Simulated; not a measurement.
A calculation on antifluorite Na2Se returned lattice constant a 6.644 Å, cohesive energy 3.08 eV/atom.

**Question.** Which level of theory produced these numbers?
A. PBEsol
B. LDA
C. PBE-D3(BJ)
D. r²SCAN

**Answer.** B, LDA

The others give: PBEsol 6.772 Å, 2.82 eV/atom; PBE-D3(BJ) 6.707 Å, 2.91 eV/atom; r²SCAN 6.783 Å, 2.82 eV/atom.

Unless a cell is named, each level is at its own relaxed cell (LDA 24.44, PBE-D3(BJ) 25.15, PBEsol 25.88, r²SCAN 26.00 Å³/atom).

The program's density-functional and Hartree–Fock values are scalar-relativistic unless marked +SOC, with PAW data made under PBE.
